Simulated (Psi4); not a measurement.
The Psi4 input:
```
memory 2 GB

molecule {
0 4
  C    -0.01583438    0.01152779    1.49894858
  C    -0.00222843    0.02374520    0.20492787
  H    -0.02223869   -0.69129602    2.29786866
  C     0.00269449    1.29161997   -0.60733811
  H    -0.00662782    2.16401956    0.03942821
  H     0.89090871    1.32760594   -1.23693731
  H    -0.87224194    1.32254452   -1.25552371
  C     0.01033407   -1.24161286   -0.64220029
  H     0.00629703   -2.13018294   -0.01726348
  H    -0.86735589   -1.25472468   -1.28612343
  H     0.90146410   -1.24964698   -1.26747727
}

set basis sto-3g
set reference uks

energy('b3lyp')
print_variables()
```

### Question
Estimate the nuclear repulsion energy that B3LYP/STO-3G run with Psi4 1.11 returns for this input.

### Answer
112.5145 Eh

### Question
What is the computed number of basis functions (B3LYP/STO-3G)?

### Answer
27

### Question
Estimate the total energy that B3LYP/STO-3G returns for this input.

### Answer
-154.4394 Eh

### Question
Predict the <S^2> from B3LYP/STO-3G.

### Answer
3.756

The input sets a quartet, an excited spin state of this vinyl-type radical (C4H7), whose ground state is a doublet. The total energy and <S^2> belong to the quartet on which the SCF converged, which isn't shown to be the lowest quartet.
